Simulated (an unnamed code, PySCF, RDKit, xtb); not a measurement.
**NaSiHO: from the formula to a structure**

Task: start from the formula NaSiHO, draw up candidate structures, narrow them down in stages, and characterise the one that lies lowest at 298.15 K.

Plan: many cheap relaxations first (GFN2-xTB), then density-functional screening, relaxation at B3LYP-D4/def2-TZVP, vibrations and a final energy. The numbers are computed, not measured.

3 further runs of the same task are left out: 3 set aside as unsound or not needed.

### 1 Possible bonding patterns

All bonding patterns within simple valence rules are listed by program: one Lewis structure each, at most two rings and one unusual centre or charged pair. O–O, O–halogen and N–halogen bonds and N–N–N chains are not drawn. That gives 7 candidates.

```
label            SMILES     spin
 c414      [Na][O][SiH]  singlet
 c499         O[Si][Na]  triplet
 c577       O=[SiH][Na]  singlet
 c784     O=[Si+][NaH-]  singlet
 c838      [Na][O][SiH]  triplet
 c839  [O]1[Na-][SiH+]1  singlet
 c855         O[Si][Na]  singlet
```

Candidates are built by distance geometry, with a force field where one applies, in up to four conformers (letters a to d). 6 starts with atoms placed at random are added, to find patterns that the rules miss.

### 2 First filter: tight binding

All 13 starts are relaxed the same way. One of them, c943 (atoms placed at random), in full:

start.xyz

```xyz
4
c943
Na    -0.734700     0.224850     0.837880
O      0.998640    -0.875800    -0.911460
Si    -0.368870    -0.103090    -1.695050
H     -0.628130    -1.535820     0.217010
```

The run is started by

```
$ xtb start.xyz --gfn 2 --opt
```

The log of the run, shortened:

```text
* xtb version 6.7.1
[...]
          :  # basis functions                  19          :
[...]
          :  # electrons                        12          :
[...]
          :  Hamiltonian                  GFN2-xTB          :
[...]
          :  net charge                          0          :
          :  unpaired electrons                  0          :
[...]
   *** convergence criteria satisfied after 22 iterations ***
[...]
   *** GEOMETRY OPTIMIZATION CONVERGED AFTER 25 ITERATIONS ***
[...]
   *** convergence criteria satisfied after 3 iterations ***
[...]
         ::                     SUMMARY                     ::
         :::::::::::::::::::::::::::::::::::::::::::::::::::::
         :: total energy              -6.586892921165 Eh    ::
         :: gradient norm              0.000179973880 Eh/a0 ::
         :: HOMO-LUMO gap              1.634790565988 eV    ::
         ::.................................................::
         :: SCC energy                -6.632984458362 Eh    ::
         :: -> isotropic ES            0.069120956632 Eh    ::
         :: -> anisotropic ES          0.011568490103 Eh    ::
         :: -> anisotropic XC         -0.011580863349 Eh    ::
         :: -> dispersion             -0.004377225490 Eh    ::
         :: repulsion energy           0.046091537197 Eh    ::
         :: add. restraining           0.000000000000 Eh    ::
         :: total charge               0.000000000000 e     ::
         :::::::::::::::::::::::::::::::::::::::::::::::::::::
[...]
         6        2.0000           -0.3308069              -9.0017 (HOMO)
         7                         -0.2707294              -7.3669 (LUMO)
[...]
     #   Z          covCN         q      C6AA      α(0)
     1  11          2.240     0.501    70.724    27.215
     2   8          1.416    -0.417    21.446     6.238
     3  14          1.561     0.520   181.837    28.717
     4   1          0.805    -0.604   304.612    27.414
[...]
     #   Z sym  total        # sym  WBO       # sym  WBO       # sym  WBO
 ---------------------------------------------------------------------------
     1  11      0.838 --     4      0.591     3      0.220
     2   8      2.341 --     3      2.310
     3  14      2.569 --     2      2.310     1      0.220
     4   1      0.635 --     1      0.591
 ---------------------------------------------------------------------------
[...]
molecular dipole:
                 x           y           z       tot (Debye)
 q only:        0.843       0.476      -1.414
   full:        1.260       0.719      -1.174       4.743
molecular quadrupole (traceless):
[...]
          | TOTAL ENERGY               -6.586892921165 Eh   |
          | GRADIENT NORM               0.000179973880 Eh/α |
          | HOMO-LUMO GAP               1.634790565988 eV   |
           -------------------------------------------------
[...]
```

### 3 What the search left

12 of the 13 relaxations converged; 6 ended on a minimum already found. 6 distinct structures remain:

```
label             start    SMILES after     spin  energy (kcal/mol)
 c943  random and drawn  [NaH][O][Si] ‡  singlet                0.0
c414a  drawn and random  [Na][O][SiH] ‡  singlet                6.9
c838a             drawn  [Na][O][SiH] ‡  triplet               58.6
 c232            random  [OH][Si][Na] ‡  singlet               60.7
c855a             drawn       O[Si][Na]  singlet               66.1
c499a             drawn  [OH][Si][Na] ‡  triplet               76.8
```

‡ marks the bonded skeleton alone, with all bonds drawn single: no Lewis structure was assigned that passes a check against the bond lengths.

GFN2-xTB has no spin polarisation, so it can't rank spin states and is rough for open shells.

### 4 Second filter: single points

A choice of the minima (the low ones first, few conformers of a pattern, up to a cap) and the lowest that fell apart get a single point at r2SCAN-D4/def2-SVP on the tight-binding geometry, and one at HF/STO-3G for comparison. The lowest singlets are also tried as triplets at the same geometry (label ending in t). The first, c943:

input.yaml

```yaml
basis:
  gaussian:
    orbitals: def2-SVP
crystal:
  periodic: [false, false, false]
  atoms:
    - {symbol: Na, position_ang: [-0.145479, -0.541231, 0.735284]}
    - {symbol: O, position_ang: [0.944261, 0.075614, -1.036531]}
    - {symbol: Si, position_ang: [-0.011428, -0.487160, -2.049715]}
    - {symbol: H, position_ang: [-1.520414, -1.337082, 0.799342]}
scf:
  lower_state_search: "off"
hamiltonian:
  xc: {name: r2SCAN}
  dispersion: d4
```

The run is started by

```
$ dft run input.yaml --threads 1 --pin off --max-ram 2610MiB --events-out events.jsonl --progress --plain --runs-dir runs
```

The log of the run, shortened:

```text
Warning: RAYON_NUM_THREADS=1 ignored (pool sized by the plan → 1); use --threads N
Functional definition: r2SCAN
  name "r2SCAN"
[...]
572 factors; their error is unknown
[...]
mean field -14347.50354232 eV, -527.2610300931 hartree, gradient 2.8e-6 eV, S^2 0.000000; 0 other end points of the search recorded, 0 dependent functions left out
reference -14347.50355952 eV, -527.2610307250 hartree; 17, 17 occupied and 35, 35 virtual orbitals, 572 factors
Total energy: -14347.51964118 eV, -527.2616217152 hartree
Checks for a lower state left out: stability, starts, cluster_reference, orbital_swaps, neighbouring_geometries, increment
```

Run time: 1.5 s. Hardware: 1 thread of Arm Neoverse V1, shared host.

Relative energies in kcal/mol, each column from its lowest structure that stays in one piece:

```
label          SMILES     spin  GFN2-xTB  HF/STO-3G  r2SCAN-D4/def2-SVP
c414a  [Na][O][SiH] ‡  singlet       6.9        0.0                 0.0
c838a  [Na][O][SiH] ‡  triplet      58.6       45.6                26.0
c232t  [OH][Si][Na] ‡  triplet         –          –                26.3
 c232  [OH][Si][Na] ‡  singlet      60.7       53.6                28.6
 c943  [NaH][O][Si] ‡  singlet       0.0       33.7                32.4
c943t  [NaH][O][Si] ‡  triplet         –          –                88.9
```

‡ marks the bonded skeleton alone, with all bonds drawn single: no Lewis structure was assigned that passes a check against the bond lengths.

### 5 Refinement at B3LYP-D4/def2-TZVP

3 candidates are relaxed at B3LYP-D4/def2-TZVP (chosen among the lowest in one piece, with other spins of them). The first, c414a:

input.yaml

```yaml
basis:
  gaussian: {orbitals: def2-TZVP}
crystal:
  periodic: [false, false, false]
  atoms:
    - {symbol: Na, position_ang: [-2.439027, 1.556893, -1.136437]}
    - {symbol: O, position_ang: [-1.561640, 1.960405, 0.561401]}
    - {symbol: Si, position_ang: [-1.765397, 0.571524, 1.199440]}
    - {symbol: H, position_ang: [-1.201885, 0.448354, 2.594162]}
scf: {lower_state_search: off}
hamiltonian: {xc: {name: B3LYP}, dispersion: d4}
relax: {f_tol: 0.003}
```

The run is started by

```
$ dft run input.yaml --threads 1 --pin off --max-ram 2610MiB --events-out events.jsonl --progress --plain --runs-dir runs
```

The log of the run, shortened:

```text
Warning: RAYON_NUM_THREADS=1 ignored (pool sized by the plan → 1); use --threads N
[...]
Functional definition: B3LYP
  name "B3LYP"
[...]
733 factors; their error is unknown
[...]
mean field -14359.54941783 eV, -527.7037078532 hartree, gradient 2.1e-6 eV, S^2 0.000000; 0 other end points of the search recorded, 0 dependent functions left out
[...]
reference -14359.54967623 eV, -527.7037173489 hartree; 17, 17 occupied and 89, 89 virtual orbitals, 733 factors
relax step   1: F+E_penalty+E_count = -14359.66459179 eV  Δ(F+E_penalty+E_count) = +0.000e0 eV  max|allowed force component| = 2.036e0 eV/Å  Δτ_max = 0.0000 Å  (16 SCF iters, accepted)
[...]
relax step   4: F+E_penalty+E_count = -14359.83671157 eV  Δ(F+E_penalty+E_count) = -4.579e-4 eV  max|allowed force component| = 2.398e-2 eV/Å  Δτ_max = 0.0110 Å  (21 SCF iters, accepted)
[...]
relax step   5: F+E_penalty+E_count = -14359.83675029 eV  Δ(F+E_penalty+E_count) = -3.872e-5 eV  max|allowed force component| = 2.840e-3 eV/Å  Δτ_max = 0.0022 Å  (14 SCF iters, accepted)
Total energy: -14359.83701953 eV, -527.7142770206 hartree
Atom 0 at    -2.469484     1.611802    -1.250194 Å, force     0.000620    -0.000204     0.001594 eV/Å
Atom 1 at    -1.551284     1.941501     0.600219 Å, force    -0.001385    -0.000471    -0.002815 eV/Å
Atom 2 at    -1.780088     0.498940     1.223322 Å, force     0.001779     0.002840     0.001824 eV/Å
Atom 3 at    -1.167093     0.484933     2.645218 Å, force    -0.001014    -0.002164    -0.000603 eV/Å
Dipole moment:    -0.555697     0.190661    -1.430849 e Å
Checks for a lower state left out: stability, starts, cluster_reference, orbital_swaps, neighbouring_geometries, increment
```

It took 13 s on 1 thread of Arm Neoverse V1, shared host.

Energy change by step (eV): 0.0000, -0.1181, -0.1717, -0.1721, -0.1722.

After the run. Bond lengths: Na1–O2 2.092 Å, O2–Si3 1.588 Å, Si3–H4 1.548 Å. Angles: Na1–O2–Si3 98.1°, O2–Si3–H4 108.1°.

### 6 Ranking at B3LYP-D4/def2-TZVP

```
label     spin  r2SCAN-D4/def2-SVP (kcal/mol)  B3LYP-D4/def2-TZVP, relaxed (kcal/mol)     time                          note
c414a  singlet                            0.0                                     0.0     13 s                              
c232t  triplet                           26.3                                    30.7  1.7 min  rearranged to [Na][OH][Si] ‡
c838a  triplet                           26.0                                    31.4     58 s
```

‡ marks the bonded skeleton alone, with all bonds drawn single: no Lewis structure was assigned that passes a check against the bond lengths.

c414a: Bond lengths: Na1–O2 2.092 Å, O2–Si3 1.588 Å, Si3–H4 1.548 Å. Angles: Na1–O2–Si3 98.1°, O2–Si3–H4 108.1°.

c232t: Bond lengths: Na1–O2 2.253 Å, O2–Si3 1.785 Å, O2–H4 0.963 Å. Angles: Na1–O2–Si3 85.3°, Na1–O2–H4 130.2°, Si3–O2–H4 114.6°.

c838a: Bond lengths: Na1–O2 2.126 Å, O2–Si3 1.586 Å, Si3–H4 1.515 Å. Angles: Na1–O2–Si3 100.6°, O2–Si3–H4 118.9°.

### 7 Harmonic analysis of the finalists

The lowest few in one piece go on as finalists. Harmonic vibrations at B3LYP-D4/def2-TZVP test each finalist and give the zero-point energy and the thermal terms. The first, c414a:

input.yaml

```yaml
crystal:
  periodic: [false, false, false]
  atoms:
    - {symbol: Na, position_ang: [-2.469484, 1.611802, -1.250194]}
    - {symbol: O, position_ang: [-1.551284, 1.941501, 0.600219]}
    - {symbol: Si, position_ang: [-1.780088, 0.498940, 1.223322]}
    - {symbol: H, position_ang: [-1.167093, 0.484933, 2.645218]}
basis:
  gaussian:
    orbitals: def2-TZVP
magnetization:
  spin_polarized: false
hamiltonian:
  xc: {name: B3LYP}
  dispersion: d4
scf:
  lower_state_search: off
phonons: {}
```

The run is started by

```
$ dft run input.yaml --threads 1 --pin off --max-ram 2610MiB --events-out events.jsonl --progress --plain --runs-dir runs
```

The log of the run, shortened:

```text
Warning: RAYON_NUM_THREADS=1 ignored (pool sized by the plan → 1); use --threads N
[... 2 set-up lines as earlier in the session ...]
[...]
733 factors; their error is unknown
[...]
mean field -14359.72283519 eV, -527.7100808236 hartree, gradient 1.9e-6 eV, S^2 0.000000; 0 other end points of the search recorded, 0 dependent functions left out
[...]
reference -14359.72310441 eV, -527.7100907171 hartree; 17, 17 occupied and 89, 89 virtual orbitals, 733 factors
[...]
733 factors; their error is unknown
mean field -14359.72282629 eV, -527.7100804963 hartree, gradient 1.8e-6 eV, S^2 0.000000; 0 other end points of the search recorded, 0 dependent functions left out
[...]
reference -14359.72309548 eV, -527.7100903890 hartree; 17, 17 occupied and 89, 89 virtual orbitals, 733 factors
[...]
733 factors; their error is unknown
[...]
733 factors; their error is unknown
[...]
mean field -14359.72280628 eV, -527.7100797612 hartree, gradient 1.3e-6 eV, S^2 0.000000; 0 other end points of the search recorded, 0 dependent functions left out
[...]
reference -14359.72307544 eV, -527.7100896526 hartree; 17, 17 occupied and 89, 89 virtual orbitals, 733 factors
Total energy: -14359.83702041 eV, -527.7142770528 hartree
Atom 0 at    -2.469484     1.611802    -1.250194 Å, force     0.000623    -0.000217     0.001610 eV/Å
Atom 1 at    -1.551284     1.941501     0.600219 Å, force    -0.001387    -0.000506    -0.002791 eV/Å
Atom 2 at    -1.780088     0.498940     1.223322 Å, force     0.001775     0.002888     0.001777 eV/Å
Atom 3 at    -1.167093     0.484933     2.645218 Å, force    -0.001011    -0.002165    -0.000596 eV/Å
Dipole moment:    -0.555697     0.190660    -1.430848 e Å
Vibrations: 127.11 222.24 411.45 810.96 1007.56 1865.30 cm⁻¹, zero-point energy 0.275531 eV
Checks for a lower state left out: stability, starts, cluster_reference, orbital_swaps, neighbouring_geometries, increment
```

Wall time 45 s (1 thread of Arm Neoverse V1, shared host).

### 8 Thermal terms of the finalists

At 298.15 K and 1 atm, ideal gas, rigid rotor and harmonic oscillator:

```
label          SMILES     spin  point group  lowest mode (cm⁻¹)  zero-point (kcal/mol)  G − E (kcal/mol)
c414a  [Na][O][SiH] ‡  singlet           Cs                 127                    6.4             -10.7
c232t  [Na][OH][Si] ‡  triplet           C1                 188                    8.5              -9.6
c838a  [Na][O][SiH] ‡  triplet           C1                 162                    6.3             -11.7
```

Chiral structures get −RT ln 2 for their mirror image.

‡ marks the bonded skeleton alone, with all bonds drawn single: no Lewis structure was assigned that passes a check against the bond lengths.

### 9 The final energy

Single points at CCSD(T)/def2-TZVPP on the refined geometries decide the order.

c414a, CCSD(T)/def2-TZVPP:

input.yaml

```yaml
crystal:
  periodic: [false, false, false]
  atoms:
    - symbol: Na
      position_ang: [-2.469484, 1.611802, -1.250194]
    - symbol: O
      position_ang: [-1.551284, 1.941501, 0.600219]
    - symbol: Si
      position_ang: [-1.780088, 0.498940, 1.223322]
    - symbol: H
      position_ang: [-1.167093, 0.484933, 2.645218]
basis:
  gaussian:
    orbitals: def2-TZVPP
correlation:
  method: ccsd_t
  frozen_orbitals: {H: 0, Si: 5, Na: 1, O: 1}
```

The run is started by

```
$ dft run input.yaml --threads 1 --pin off --max-ram 2610MiB --events-out events.jsonl --progress --plain --runs-dir runs
```

The log of the run, shortened:

```text
Warning: RAYON_NUM_THREADS=1 ignored (pool sized by the plan → 1); use --threads N
Functional definition: HF
  name "HF"
[...]
810 factors; integrals over basis functions are off by at most 9.2e-4 eV
[...]
mean field -14321.12413763 eV, -526.2916048514 hartree, gradient 1.6e-6 eV, S^2 0.000000; 1 other end points of the search recorded, 0 dependent functions left out; unrestricted orbitals would lower it
7 core orbitals not correlated: weight in the atoms' cores, before any rotation towards them, 1.000 or more for the frozen orbitals, at most 0.000 for the correlated occupied ones
reference -14321.12413763 eV, -526.2916048514 hartree; 10, 10 occupied and 102, 102 virtual orbitals, 810 factors
second order -14.25469443 eV of doubles, -0.00000000 eV of singles
cycle   1  -14.21135623 eV  change    4.3e-2 eV  update   1.1e-1
[...]
cycle  12  -14.69542507 eV  change   -6.0e-6 eV  update   6.5e-6
perturbative correction -0.51036046 eV, -0.0187554010 hartree
Total energy: -14336.32992316 eV, -526.8504071627 hartree
```

Wall time 18 s (1 thread of Arm Neoverse V1, shared host).

### 10 c232t at CCSD(T)/def2-TZVPP

input.yaml

```yaml
crystal:
  periodic: [false, false, false]
  atoms:
    - {symbol: Na, position_ang: [1.651143, 0.128401, 0.430014]}
    - {symbol: O, position_ang: [-0.322075, -0.333821, -0.554721]}
    - {symbol: Si, position_ang: [-0.347319, 1.397839, -0.985338]}
    - {symbol: H, position_ang: [-0.529398, -0.931019, -1.281655]}
basis:
  gaussian:
    orbitals: def2-TZVPP
magnetization:
  spin_polarized: true
  initial_magnetization: 2
correlation:
  method: ccsd_t
  frozen_orbitals: {H: 0, Si: 5, Na: 1, O: 1}
scf:
  omitted_lower_state_checks: [cluster_reference]
```

The run is started by

```
$ dft run input.yaml --threads 1 --pin off --max-ram 2610MiB --events-out events.jsonl --progress --plain --runs-dir runs
```

The log of the run, shortened:

```text
Warning: RAYON_NUM_THREADS=1 ignored (pool sized by the plan → 1); use --threads N
[... 2 set-up lines as earlier in the session ...]
[...]
816 factors; integrals over basis functions are off by at most 9.1e-4 eV
[...]
mean field -14320.47425353 eV, -526.2677220511 hartree, gradient 1.9e-6 eV, S^2 2.043821; 2 other end points of the search recorded, 0 dependent functions left out
7 core orbitals not correlated: weight in the atoms' cores, before any rotation towards them, 1.000 or more for the frozen orbitals, at most 0.000 for the correlated occupied ones
reference -14320.47425353 eV, -526.2677220511 hartree; 11, 9 occupied and 101, 103 virtual orbitals, 816 factors
second order -13.49922005 eV of doubles, -0.00000000 eV of singles
cycle   1  -13.69199255 eV  change   -1.9e-1 eV  update   8.6e-2
[...]
cycle  15  -14.08979816 eV  change   -5.8e-6 eV  update   1.5e-5
perturbative correction -0.43956109 eV, -0.0161535722 hartree
Total energy: -14335.00361278 eV, -526.8016661552 hartree
Checks for a lower state left out: cluster_reference
```

It took 73 s on 1 thread of Arm Neoverse V1, shared host; peak memory 1.1 GiB.

For c414a the log finds that unrestricted Hartree-Fock orbitals lie lower, a sign to watch the closed-shell reference there.

### 11 Free energies and the winner

Energies in kcal/mol from c414a; G adds the thermal terms to the CCSD(T)/def2-TZVPP energy.

```
label          SMILES     spin  B3LYP-D4/def2-TZVP  HF/def2-TZVPP  MP2/def2-TZVPP  CCSD(T)/def2-TZVPP     G  share at equilibrium     T1
c414a  [Na][O][SiH] ‡  singlet                 0.0            0.0             0.0                 0.0   0.0               100.0 %  0.017
c232t  [Na][OH][Si] ‡  triplet                30.7           15.0            32.4                30.6  31.7               < 0.1 %  0.018
c838a  [Na][O][SiH] ‡  triplet                31.4           19.9            33.8                34.6  33.6               < 0.1 %  0.022
```

‡ marks the bonded skeleton alone, with all bonds drawn single: no Lewis structure was assigned that passes a check against the bond lengths.

Lowest found: c414a, `[Na][O][SiH]` ‡, a singlet of point group Cs. Bond lengths: Na1–O2 2.092 Å, O2–Si3 1.588 Å, Si3–H4 1.548 Å. Angles: Na1–O2–Si3 98.1°, O2–Si3–H4 108.1°.

```xyz
4

Na   -2.4695    1.6118   -1.2502
O    -1.5513    1.9415    0.6002
Si   -1.7801    0.4989    1.2233
H    -1.1671    0.4849    2.6452
```

‡ marks the bonded skeleton alone, with all bonds drawn single: no Lewis structure was assigned that passes a check against the bond lengths.

### 12 Density, orbitals and dipole (PBE0/def2-TZVPD)

input.yaml

```yaml
basis:
  gaussian:
    orbitals: def2-TZVPD
crystal:
  periodic: [false, false, false]
  atoms:
    - symbol: Na
      position_ang: [-2.469484, 1.611802, -1.250194]
    - symbol: O
      position_ang: [-1.551284, 1.941501, 0.600219]
    - symbol: Si
      position_ang: [-1.780088, 0.498940, 1.223322]
    - symbol: H
      position_ang: [-1.167093, 0.484933, 2.645218]
output: {forces: true, orbitals: {seedname: orbitals}}
hamiltonian:
  xc: {name: PBE0}
```

The run is started by

```
$ dft run input.yaml --threads 1 --pin off --max-ram 2610MiB --events-out events.jsonl --progress --plain --runs-dir runs
```

The log of the run, shortened:

```text
Warning: RAYON_NUM_THREADS=1 ignored (pool sized by the plan → 1); use --threads N
Functional definition: PBE0
  name "PBE0"
[...]
861 factors; their error is unknown
[...]
mean field -14350.40318922 eV, -527.3675901513 hartree, gradient 2.0e-5 eV, S^2 0.000000; 0 other end points of the search recorded, 0 dependent functions left out
[...]
reference -14350.40323210 eV, -527.3675917270 hartree; 17, 17 occupied and 110, 110 virtual orbitals, 861 factors
Total energy: -14350.40323210 eV, -527.3675917270 hartree
Atom 0 at    -2.469484     1.611802    -1.250194 Å, force     0.003429    -0.025122     0.027917 eV/Å
Atom 1 at    -1.551284     1.941501     0.600219 Å, force    -0.003031    -0.130155     0.096750 eV/Å
Atom 2 at    -1.780088     0.498940     1.223322 Å, force    -0.017643     0.136250    -0.149197 eV/Å
Atom 3 at    -1.167093     0.484933     2.645218 Å, force     0.017245     0.019027     0.024530 eV/Å
Dipole moment:    -0.549750     0.224745    -1.444328 e Å
```

Run time: 3.9 s. Hardware: 1 thread of Arm Neoverse V1, shared host.

[end of part 1 of 2]
